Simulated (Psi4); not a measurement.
# SiH2S2 (SMILES S[Si]S) at TPSSh/def2-SVPD

Aim: the vertical ionisation energy of SiH2S2 at TPSSh/def2-SVPD, from 2 runs. Input form: a Python script.

The results are computed with Psi4 1.11.

2 further runs of the same task are left out: 2 set aside as unsound or not needed.

### Step 1. The molecule

The species is SiH2S2 (5 atoms), meant as a singlet with charge 0. As SMILES, `S[Si]S`. The coordinates come from a PBE0-D4/def2-TZVP relaxation. This is one conformer, not always the lowest.

Bond lengths: S1–Si2 2.140 Å, Si2–S3 2.145 Å, S1–H4 1.344 Å, S3–H5 1.346 Å. Angles: S1–Si2–S3 98.2°, Si2–S1–H4 94.8°, Si2–S3–H5 101.2°.

### Step 2. The energy at TPSSh/def2-SVPD

h2s2si.py

```python
import psi4

psi4.set_memory('1600 MB')
psi4.set_num_threads(1)
psi4.set_output_file('output.dat', False)

mol = psi4.geometry("""
S     -0.640700    -1.023800    -0.541200
Si    -0.655200     0.968900     0.237800
S      1.426500     1.117300     0.734200
H     -1.954700    -1.042200    -0.825100
H      1.874100    -0.093900     0.352900
symmetry c1
no_reorient
no_com
""")

psi4.set_options({
    'basis': 'def2-SVPD',
    'reference': 'rks',
    'puream': True,
    'e_convergence': 1e-09,
    'd_convergence': 1e-08,
    'scf_type': 'pk',
    'dft_radial_points': 99,
    'dft_spherical_points': 590,
})

E = psi4.energy("tpssh")
print('E =', round(E, 9))
for k, v in sorted(psi4.core.scalar_variables().items()):
    print(f'{k:45s} {v:18.10f}')
```

Run with:

```
$ python h2s2si.py
```

output.dat:

```text
Psi4 1.11 release

   => Loading Basis Set <=

    Name: DEF2-SVPD
    Role: ORBITAL
    Keyword: BASIS

         ---------------------------------------------------------
                                   SCF
                              RKS Reference
                        1 Threads,   1525 MiB Core
         ---------------------------------------------------------

  ==> Geometry <==

    Molecular point group: c1
    Full point group: C1

    Geometry (in Angstrom), charge = 0, multiplicity = 1:

       Center              X                  Y                   Z               Mass
    ------------   -----------------  -----------------  -----------------  -----------------
         S           -0.640700000000    -1.023800000000    -0.541200000000    31.972071174400
         SI          -0.655200000000     0.968900000000     0.237800000000    27.976926534650
         S            1.426500000000     1.117300000000     0.734200000000    31.972071174400
         H           -1.954700000000    -1.042200000000    -0.825100000000     1.007825032230
         H            1.874100000000    -0.093900000000     0.352900000000     1.007825032230

  Running in c1 symmetry.

  Rotational constants: A =      0.38642  B =      0.09174  C =      0.07414 [cm^-1]
  Rotational constants: A =  11584.68986  B =   2750.41226  C =   2222.73139 [MHz]
  Nuclear repulsion =  175.698373892507874

  Charge       = 0
  Multiplicity = 1
  Electrons    = 48
  Nalpha       = 24
  Nbeta        = 24

  ==> Algorithm <==

  SCF Algorithm Type is PK.
  DIIS enabled.
  MOM disabled.
  Fractional occupation disabled.
  Guess Type is SAD.
  Energy threshold   = 1.00e-09
  Density threshold  = 1.00e-08
  Integral threshold = 1.00e-12

  ==> Primary Basis <==

  Basis Set: DEF2-SVPD
    Blend: DEF2-SVPD
    Number of shells: 40
    Number of basis functions: 94
    Number of Cartesian functions: 100
    Spherical Harmonics?: true
    Max angular momentum: 2

  ==> DFT Potential <==

   => LibXC <=

    Version 7.1.2

   => Composite Functional: TPSSH <=

    TPSSh Hyb-GGA Exchange-Correlation Functional

    Deriv               =              1
    GGA                 =           TRUE
    Meta                =           TRUE

    Exchange Hybrid     =           TRUE
    MP2 Hybrid          =          FALSE

   => Exchange Functionals <=

    0.9000   Tao, Perdew, Staroverov & Scuseria

   => Exact (HF) Exchange <=

    0.1000               HF

   => Correlation Functionals <=

    1.0000   Tao, Perdew, Staroverov & Scuseria

   => LibXC Density Thresholds  <==

    XC_HYB_MGGA_XC_TPSSH:  1.00E-15

   => Molecular Quadrature <=

    Radial Scheme          =       TREUTLER
    Pruning Scheme         =           NONE
    Nuclear Scheme         =       TREUTLER

    Blocking Scheme        =         OCTREE
    BS radius alpha        =              1
    Pruning alpha          =              1
    Radial Points          =             99
    Spherical Points       =            590
    Total Points           =         281309
    Total Blocks           =           2132
    Max Points             =            256
    Max Functions          =             92
    Weights Tolerance      =       1.00E-15

  ==> Integral Setup <==

  Using in-core PK algorithm.
   Calculation information:
      Number of atoms:                   5
      Number of AO shells:              40
      Number of primitives:             74
      Number of atomic orbitals:       100
      Number of basis functions:        94

      Integral cutoff                 1.00e-12
      Number of threads:                 1

  Performing in-core PK
  Using 19940690 doubles for integral storage.
  We computed 316951 shell quartets total.
  Whereas there are 336610 unique shell quartets.

  ==> DiskJK: Disk-Based J/K Matrices <==

    J tasked:                  Yes
    K tasked:                  Yes
    wK tasked:                  No
    Memory [MiB]:              595
    Schwarz Cutoff:          1E-12

  Cached 33.3% of DFT collocation blocks in 0.532 [GiB].

  Minimum eigenvalue in the overlap matrix is 1.9071669210E-03.
  Reciprocal condition number of the overlap matrix is 2.8592568958E-04.
    Using symmetric orthogonalization.

  ==> Pre-Iterations <==

  SCF Guess: Superposition of Atomic Densities via on-the-fly atomic UHF (no occupation information).

   -------------------------
    Irrep   Nso     Nmo
   -------------------------
     A         94      94
   -------------------------
    Total      94      94
   -------------------------

  ==> Iterations <==

                        Total Energy        Delta E     RMS |[F,P]|

   @RKS iter SAD: -1086.60638342903007   -1.08661e+03   0.00000e+00
   @RKS iter   1: -1086.74206632490814   -1.35683e-01   4.12506e-03 ADIIS/DIIS
   @RKS iter   2: -1086.71243450760426    2.96318e-02   4.51991e-03 ADIIS/DIIS
   @RKS iter   3: -1086.82486984813886   -1.12435e-01   9.30861e-04 ADIIS/DIIS
   @RKS iter   4: -1086.83096929178987   -6.09944e-03   2.29408e-04 ADIIS/DIIS
   @RKS iter   5: -1086.83130379225145   -3.34500e-04   5.52082e-05 DIIS
   @RKS iter   6: -1086.83132128150396   -1.74893e-05   1.93089e-05 DIIS
   @RKS iter   7: -1086.83132385079784   -2.56929e-06   5.64015e-06 DIIS
   @RKS iter   8: -1086.83132406119353   -2.10396e-07   1.28368e-06 DIIS
   @RKS iter   9: -1086.83132407126050   -1.00670e-08   2.86810e-07 DIIS
   @RKS iter  10: -1086.83132407178186   -5.21368e-10   6.61648e-08 DIIS
   @RKS iter  11: -1086.83132407181279   -3.09228e-11   6.01624e-09 DIIS
  Energy and wave function converged.

  ==> Post-Iterations <==

   Electrons on quadrature grid:
      Ntotal   =   47.9999997043 ; deviation = -2.957e-07

    Orbital Energies [Eh]
    ---------------------

    Doubly Occupied:

       1A    -88.727365     2A    -88.723053     3A    -66.023241
       4A     -7.891544     5A     -7.887422     6A     -5.847277
       7A     -5.843401     8A     -5.843374     9A     -5.840587
      10A     -5.838916    11A     -5.836496    12A     -5.259363
      13A     -3.612699    14A     -3.610324    15A     -3.606883
      16A     -0.746021    17A     -0.713882    18A     -0.482216
      19A     -0.432882    20A     -0.377226    21A     -0.319486
      22A     -0.305438    23A     -0.265695    24A     -0.245782

    Virtual:

      25A     -0.098480    26A     -0.034132    27A     -0.013744
      28A     -0.002432    29A      0.022532    30A      0.041977
      31A      0.049844    32A      0.051845    33A      0.064121
      34A      0.075895    35A      0.080124    36A      0.083127
      37A      0.091263    38A      0.115987    39A      0.118817
      40A      0.124595    41A      0.147454    42A      0.170034
      43A      0.182457    44A      0.214833    45A      0.219688
      46A      0.229176    47A      0.239033    48A      0.248817
      49A      0.257165    50A      0.265332    51A      0.280884
      52A      0.292561    53A      0.308199    54A      0.322926
      55A      0.338969    56A      0.355501    57A      0.379414
      58A      0.396508    59A      0.424000    60A      0.432760
      61A      0.507908    62A      0.545183    63A      0.559979
      64A      0.561831    65A      0.580881    66A      0.582202
      67A      0.622713    68A      0.667423    69A      0.728172
      70A      0.761069    71A      0.773606    72A      0.773999
      73A      0.789976    74A      0.796106    75A      0.830555
      76A      0.835910    77A      0.868582    78A      0.897560
      79A      0.914497    80A      0.935239    81A      0.966690
      82A      0.980286    83A      1.012114    84A      1.082318
      85A      1.209141    86A      1.225238    87A      1.259629
      88A      1.311551    89A      1.690965    90A      1.700428
      91A      1.759512    92A      1.782289    93A      2.249990
      94A      2.267245

    Final Occupation by Irrep:
              A
    DOCC [    24 ]
    NA   [    24 ]
    NB   [    24 ]

  @RKS Final Energy: -1086.83132407181279

   => Energetics <=

    Nuclear Repulsion Energy =            175.6983738925078740
    One-Electron Energy =               -1851.6274836909205987
    Two-Electron Energy =                 655.0101292104016011
    DFT Exchange-Correlation Energy =     -65.9123434838016635
    Empirical Dispersion Energy =           0.0000000000000000
    VV10 Nonlocal Energy =                  0.0000000000000000
    Total Energy =                      -1086.8313240718127872

Computation Completed

Properties will be evaluated at   0.000000,   0.000000,   0.000000 [a0]

Properties computed using the SCF density matrix

 Multipole Moments:

 ------------------------------------------------------------------------------------
     Multipole            Electronic (a.u.)      Nuclear  (a.u.)        Total (a.u.)
 ------------------------------------------------------------------------------------

 L = 1.  Multiply by 2.5417464519 to convert [e a0] to [Debye]
 Dipole X            :         -6.5265652            6.2727569           -0.2538083
 Dipole Y            :        -26.5898477           26.3134914           -0.2763563
 Dipole Z            :        -11.3963671           11.2344218           -0.1619452
 Magnitude           :                                                    0.4086780

 ------------------------------------------------------------------------------------

	total time  =         34 seconds =       0.57 minutes
```

On the terminal:

```text
E = -1086.831324072
CURRENT ENERGY                                  -1086.8313240718
CURRENT REFERENCE ENERGY                        -1086.8313240718
DD SOLVATION ENERGY                                 0.0000000000
DFT FUNCTIONAL TOTAL ENERGY                     -1086.8313240718
DFT TOTAL ENERGY                                -1086.8313240718
DFT VV10 ENERGY                                     0.0000000000
DFT XC ENERGY                                     -65.9123434838
GRID ELECTRONS ALPHA                               23.9999998521
GRID ELECTRONS BETA                                23.9999998521
GRID ELECTRONS TOTAL                               47.9999997043
NUCLEAR REPULSION ENERGY                          175.6983738925
ONE-ELECTRON ENERGY                             -1851.6274836909
PCM POLARIZATION ENERGY                             0.0000000000
PE ENERGY                                           0.0000000000
SCF ITERATION ENERGY                            -1086.8313240718
SCF ITERATIONS                                     11.0000000000
SCF TOTAL ENERGY                                -1086.8313240718
TWO-ELECTRON ENERGY                               655.0101292104
XC GRID RADIAL POINTS                              99.0000000000
XC GRID SPHERICAL POINTS                          590.0000000000
XC GRID TOTAL POINTS                           281309.0000000000
```

It took 36 s on 1 thread of Intel Xeon Platinum 8223CL at 3.00GHz (Skylake/Cascade Lake), shared host; peak memory 0.91 GiB.

[end of part 1 of 2]
